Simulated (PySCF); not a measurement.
One of the candidates below gave these computed data.

All candidates are C4H7NO.

* Dipole: 2.98 D [wB97X-D/def2-SVPD]
* UV, strongest line: among the 6 lowest singlet transitions: S2 at 5.97 eV (208 nm, f = 0.506) [TDDFT wB97X-D/def2-SVPD]
* Polarisability: 64.4 au [wB97X-D/def2-SVPD]
* Rotational structure: rotational constants A, B, C: 7.403, 2.681, 1.992 GHz [PBE0-D3(BJ)/def2-SVP]
* UV, first state: lowest singlet excitation: 5.44 eV (228 nm, f = 0.001) [TDDFT wB97X-D/def2-SVPD]

Electronic properties: PySCF, gas phase, density fitting. Levels stand in brackets. Isolated species at its PBE0-D3(BJ)/def2-SVP geometry (one conformer only).

Question: Which candidate is it?
A. `C=C(C)NC=O`
B. `CC1=NCCO1`
C. `CC(=O)N1CC1`

Answer: A. It is `C=C(C)NC=O`. Numbering: `[CH2:1]=[C:2]([CH3:3])[NH:4][CH:5]=[O:6]`. Its formula, C4H7NO, gives 2 degrees of unsaturation: 0 rings and 2 π bonds in the structure found. The optimised geometry has point group Cs and is an asymmetric top.

The others, at the same levels:
- `CC(=O)N1CC1` fails: its computed strongest line among the 6 lowest singlet transitions is S2 at 6.96 eV (178 nm, f = 0.164) (against S2 at 5.97 eV), static isotropic polarisability is 58.0 au (against 64.4 au) and rotational constant A is 6.705 GHz (against 7.403 GHz).
- `CC1=NCCO1` fails: its computed lowest singlet excitation is 6.67 eV (186 nm, f = 0.005) (against 5.44 eV), static isotropic polarisability is 56.6 au (against 64.4 au) and rotational constant A is 7.823 GHz (against 7.403 GHz).

Each candidate is one conformer, not necessarily the lowest. The conformers computed, where there is a choice (atom-mapped SMILES and torsion angles):
- `[CH2:1]=[C:2]([CH3:3])[NH:4][CH:5]=[O:6]`: C1–C2–N4–C5 180°, C2–N4–C5–O6 0°
- `[CH3:1][C:2](=[O:3])[N:4]1[CH2:5][CH2:6]1`: C1–C2–N4–C5 144°

Wall time of the runs with 13 atoms in the input: TDDFT wB97X-D/def2-SVPD (3 runs), 26 to 61 s each; PBE0-D3(BJ)/def2-SVP geometry optimisation (3 runs), 41 to 50 s each. They ran on one thread of Intel Xeon Platinum 8488C (where recorded). The times give a sense of scale, and aren't a controlled comparison. Some hosts were shared with other jobs.
